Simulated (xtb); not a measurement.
# C2H5Al (SMILES C=[CH][AlH2]): GFN1-xTB

Wanted: a geometry optimisation of C2H5Al. 

Program for the calculation: xtb 6.7.1 later snapshot.

2 further runs of the same task are left out: 2 set aside as unsound or not needed.

### 1 The system as given

The species is C2H5Al (8 atoms), meant as a singlet with charge 0. As SMILES, `C=[CH][AlH2]`. All atoms were displaced at random from a relaxed shape. The run starts from this shape.

Bond lengths: C1–C2 1.279 Å, C2–Al3 1.797 Å, C1–H4 1.072 Å, C1–H5 1.151 Å, C2–H6 1.048 Å, Al3–H7 1.691 Å, Al3–H8 1.562 Å. Angles: C1–C2–Al3 117.3°, C1–C2–H6 114.2°, Al3–C2–H6 128.0°, C2–C1–H4 129.1°, C2–C1–H5 125.3°, C2–Al3–H7 126.8°, C2–Al3–H8 123.2°, H4–C1–H5 105.5°, H7–Al3–H8 109.9°.

### 2 A geometry optimisation at GFN1-xTB

File coord:

```
$coord
     -1.819031470304      1.450232519822     -0.601839976171  c
      0.403267554995      1.197179294473      0.315017344975  c
      1.678265771280     -1.945586428870      0.467518243232  al
     -3.103723981608      0.022846788847     -1.249619194431  h
     -2.794848246538      3.346572685884     -1.029692868047  h
      1.326833403883      2.909044396249      0.691979912315  h
      4.526857828802     -2.801178829055      1.633951693658  h
      0.170245426568     -4.344348079686     -0.361769169298  h
$end
```

Run with:

```
$ xtb coord --gfn1 --opt normal -c 0 > xtb.out 2> xtb.err
```

The program printed:

```text
* xtb version 6.7.1
[...]
[WARNING] Please study the warnings concerning your input carefully
-1- prog_main_parseArguments: The use of '--gfn1' is discouraged, please use '--gfn 1' next time
########################################################################
[...]
          :  # basis functions                  28          :
[...]
          :  # electrons                        16          :
[...]
          :  Hamiltonian                  GFN1-xTB          :
[...]
          :  net charge                          0          :
          :  unpaired electrons                  0          :
[...]
   *** convergence criteria satisfied after 9 iterations ***
[...]
   *** GEOMETRY OPTIMIZATION CONVERGED AFTER 11 ITERATIONS ***
[...]
   *** convergence criteria satisfied after 3 iterations ***
[...]
         ::                     SUMMARY                     ::
         :::::::::::::::::::::::::::::::::::::::::::::::::::::
         :: total energy              -8.140663706117 Eh    ::
         :: gradient norm              0.000467097441 Eh/a0 ::
         :: HOMO-LUMO gap              4.444000010560 eV    ::
         ::.................................................::
         :: SCC energy                -8.250146703387 Eh    ::
         :: -> electrostatic           0.005549398835 Eh    ::
         :: repulsion energy           0.111354557124 Eh    ::
         :: dispersion energy         -0.001871559854 Eh    ::
         :: halogen bond corr.         0.000000000000 Eh    ::
         :: add. restraining           0.000000000000 Eh    ::
         :: total charge              -0.000000000000 e     ::
         :::::::::::::::::::::::::::::::::::::::::::::::::::::
[...]
         8        2.0000           -0.4204049             -11.4398 (HOMO)
         9                         -0.2570909              -6.9958 (LUMO)
[...]
     #   Z sym  total        # sym  WBO       # sym  WBO       # sym  WBO
 ---------------------------------------------------------------------------
     1   6      3.997 --     2      1.930     5      0.968     4      0.957
                             3      0.135
     2   6      3.921 --     1      1.930     6      0.939     3      0.922
     3  13      2.844 --     2      0.922     8      0.854     7      0.852
                             1      0.135
     4   1      1.005 --     1      0.957
     5   1      1.007 --     1      0.968
     6   1      1.005 --     2      0.939
     7   1      0.981 --     3      0.852
     8   1      0.981 --     3      0.854
 ---------------------------------------------------------------------------
[...]
          | TOTAL ENERGY               -8.140663706117 Eh   |
          | GRADIENT NORM               0.000467097441 Eh/α |
          | HOMO-LUMO GAP               4.444000010560 eV   |
           -------------------------------------------------
[...]
```

Standard error:

```text
normal termination of xtb
```

Run time: 0.066 s. Hardware: 1 thread of Arm Neoverse V1, shared host.

Step by step:

| step | energy from the first frame kept (eV) |
| --- | --- |
| 0 | 0.0000 |
| 1 | -0.4938 |
| 2 | -0.5777 |
| 3 | -0.5926 |
| 4 | -0.5987 |
| 5 | -0.6011 |
| 6 | -0.6024 |
| 7 | -0.6037 |
| 8 | -0.6041 |
| 9 | -0.6044 |
| 10 | -0.6044 |

After the run. Bond lengths: C1–C2 1.337 Å, C2–Al3 1.963 Å, C1–H4 1.090 Å, C1–H5 1.088 Å, C2–H6 1.098 Å, Al3–H7 1.553 Å, Al3–H8 1.552 Å. Angles: C1–C2–Al3 123.8°, C1–C2–H6 115.2°, Al3–C2–H6 120.9°, C2–C1–H4 122.4°, C2–C1–H5 123.2°, C2–Al3–H7 120.4°, C2–Al3–H8 119.8°, H4–C1–H5 114.3°, H7–Al3–H8 119.9°.

### 3 Results

At GFN1-xTB:

| quantity | value |
| --- | --- |
| total energy at the end | -8.14066 Eh |
| dipole moment | 0.87 D |
| HOMO energy | -11.44 eV |
| LUMO energy | -7.00 eV |
| HOMO–LUMO gap | 4.44 eV |
| dispersion energy | -4.91 kJ/mol |

In words: At the final geometry: Bond lengths: C1–C2 1.337 Å, C2–Al3 1.963 Å, C1–H4 1.090 Å, C1–H5 1.088 Å, C2–H6 1.098 Å, Al3–H7 1.553 Å, Al3–H8 1.552 Å. Angles: C1–C2–Al3 123.8°, C1–C2–H6 115.2°, Al3–C2–H6 120.9°, C2–C1–H4 122.4°, C2–C1–H5 123.2°, C2–Al3–H7 120.4°, C2–Al3–H8 119.8°, H4–C1–H5 114.3°, H7–Al3–H8 119.9°. The optimisation took 11 steps and changed the energy by -0.604 eV.
